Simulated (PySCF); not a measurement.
Curvature of the energy in the electron number along the halogens, charge -1

Calculated with PySCF 2.14, in aug-cc-pV(D+d)Z, non-relativistic, aug-cc-pVDZ-PP with ECP10MDF, ECP, aug-cc-pVDZ-PP with ECP28MDF, ECP, aug-cc-pVDZ-PP with ECP60MDF, ECP: one orbital is emptied in steps, and each cell gives the departure of E from the straight line at half an electron, in eV (from a cubic fit). The exact functional gives zero.

```
species  orbital    LDA    PBE  r2SCAN   PBE0  BHandHLYP  LC-wPBE
    Cl⁻  3p beta  -1.06  -1.02   -0.93  -0.68      -0.36     0.01
    Br⁻  4p beta  -0.97  -0.93   -0.86  -0.63      -0.35     0.03
     I⁻  5p beta  -0.87  -0.83   -0.77  -0.57      -0.33     0.06
    At⁻  6p beta  -0.83  -0.80   -0.73  -0.55      -0.33     0.06
```

Task: How does the mean departure depend on the functional?

Result: LDA -0.93 eV; PBE -0.90 eV; r2SCAN -0.82 eV; PBE0 -0.61 eV; BHandHLYP -0.34 eV; LC-wPBE 0.04 eV. Semilocal functionals are convex (delocalisation error), and exact exchange removes curvature roughly in proportion to its share, so among the functionals the range-separated hybrids usually come closest to zero.

At the full anion the orbital energy is positive in some cells, where the basis helps to hold the electron.

No spin-orbit coupling is included.

Cost: 18 of the runs behind this (PySCF) took 0.6 to 4.5 s of wall time each (median 2.1 s), on one thread of Arm Neoverse V1 or Arm Neoverse V2. The hosts were shared, so the times are rough.
